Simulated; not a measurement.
Results of HSE06 (plane waves, PAW) for cubic perovskite BaSnO₃.

Settings: plane-wave cutoff 520 eV, 6×6×6 k mesh, scalar-relativistic PAW data made under PBE.

Computed at the level's own relaxed cell.

Hill averages of the elastic tensor: K = 159.7 GPa, G = 102.1 GPa. Volume 14.001 Å³/atom, mean atomic mass 60.807 u.

Q: Work out the density, the sound velocities of a polycrystal and the elastic Debye temperature at this level.

A: ρ = 1.66054 × 60.807/14.001 = 7.212 g/cm³. v_l = √[(K + 4G/3)/ρ] = 6.405 km/s and v_t = √(G/ρ) = 3.763 km/s. The mean follows from 3/v_m³ = 1/v_l³ + 2/v_t³: v_m = 4.171 km/s. Θ_D = (ħ/k_B) v_m (6π²/V)^(1/3) = 76.38 K Å s/km × 4.171 × 1.6172 Å⁻¹ = 515 K, counting all atoms of the cell.

Note: the relaxation could not lower the start's symmetry, so the cell can be a saddle point above a distorted one.
